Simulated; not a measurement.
The volume per atom in a series of structures.

Cell A: AgI (wurtzite, P6₃mc), 4 atoms in the cell, k-point mesh 12×12×6 on the run's own vectors.
```
AgI
1.0
    4.69089     0.00000     0.00000
   -2.34544     4.06243     0.00000
    0.00000     0.00000     7.64764
Ag I
2 2
Direct
  0.33333   0.66667   0.00190
  0.66667   0.33333   0.50190
  0.33333   0.66667   0.37800
  0.66667   0.33333   0.87800
```

Cell B: AgI (zinc blende, F-43m), 2 atoms in the cell, k-point mesh 10×10×10 on the run's own vectors.
```
AgI
1.0
    0.00000     3.31412     3.31412
    3.31412     0.00000     3.31412
    3.31412     3.31412     0.00000
Ag I
1 1
Direct
  0.00000   0.00000   0.00000
  0.75000   0.75000   0.75000
```

Cell C: AgI (rock salt, Fm-3m), 2 atoms in the cell; this is a cell whose start was taken from, or built on, an entry of a structure database, and that this text hasn't matched to a measured one, k-point mesh 10×10×10 on the run's own vectors.
```
CELL_PARAMETERS angstrom
      0.00000     3.07917     3.07917
      3.07917     0.00000     3.07917
      3.07917     3.07917     0.00000
ATOMIC_POSITIONS crystal
  Ag 0.00000 0.00000 0.00000
  I  0.50000 0.50000 0.50000
```

Plane-wave PAW calculations with the program, its default PAW set. Each column's cells are at rest at that level. The structures are the rest points that the relaxations reached, not proven lowest. The meshes named are those of the closing points.

Values (Å³):

```csv
system,PBE
A,36.43
B,36.40
C,29.19
```

With PBE the value is lowest for C and highest for A.
